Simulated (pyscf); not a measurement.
9 group-13 steps of one kind (four-centre exchange, closed-shell): reaction energy in kcal/mol, from the separated reactants or the lowest minimum found. Optimised with ωB97X-D3(BJ)/def2-SVP in PySCF. Correlated levels are frozen-core, on RHF or UHF. ΔMP2 is the change of the MP2 total energy from the triple- to the quadruple-zeta basis. Functionals in def2-TZVP; the last column is CCSD(T)/def2-TZVPP + ΔMP2(QZVPP). Rows were drawn at random from the steps of this kind and element class whose saddle was verified and whose references are stable, among light species with clean single-reference diagnostics.

```tsv
step	PBE	M06-2X	B3LYP-D3(BJ)	CCSD(T)
`[BH]` [singlet] + `[SiH3][Cl]` → `[B][Cl]` [singlet] + `[SiH4]`	-28.7	-22.9	-24.7	-22.9
`[BH2][SiH3]` + `[FH]` → `[BH2][F]` + `[SiH4]`	-40.3	-43.1	-42.8	-39.7
`[BH3]` + `[CH3][F]` -> `[BH2][F]` + `[CH4]`	-60.1	-60.0	-59.7	-60.3
`[F][SiH3]` + `[BH2][F]` → `[F][BH][F]` + `[SiH4]`	-11.6	-9.2	-9.8	-9.2
`[BH3]` + `[F][SiH3]` → `[BH2][F]` + `[SiH4]`	-9.3	-5.7	-7.0	-5.8
`[BH2][O][BH2]` + `[FH]` → `[BH2][F]` + `[BH2][OH]`	-7.4	-7.7	-7.6	-7.6
`[Cl][B]([Cl])[Cl]` + `[FH]` -> `[ClH]` + `[F][B]([Cl])[Cl]`	(withheld)	-15.3	-15.2	-13.5
`[FH]` + `[CH3][BH][F]` → `[F][BH][F]` + `[CH4]`	(withheld)	-39.4	-39.1	-36.6
`[FH]` + `[F][BH][Cl]` → `[F][BH][F]` + `[ClH]`	-15.3	-17.0	-17.0	-15.4
```

### Question
Complete the blanks.

### Answer

- `[Cl][B]([Cl])[Cl]` + `[FH]` -> `[ClH]` + `[F][B]([Cl])[Cl]`, PBE: -14.1
- `[FH]` + `[CH3][BH][F]` → `[F][BH][F]` + `[CH4]`, PBE: -37.6

Differences from the last column (kcal/mol): PBE: mean -1.5, median -0.6, mean size 1.6, lower in 6 of 9; M06-2X: mean -1.0, median -0.1, mean size 1.1, lower in 5 of 9; B3LYP-D3(BJ): mean -1.3, median -1.6, mean size 1.5, lower in 7 of 9. PBE is closest for row 9 (0.1 kcal/mol apart) and farthest for row 1 (5.8 kcal/mol). PBE, r²SCAN and M06-2X carry no added dispersion term. The last column is a level with limits of its own. The CCSD(T) − MP2 part came from the unnamed code, without density fitting, on the same reference.
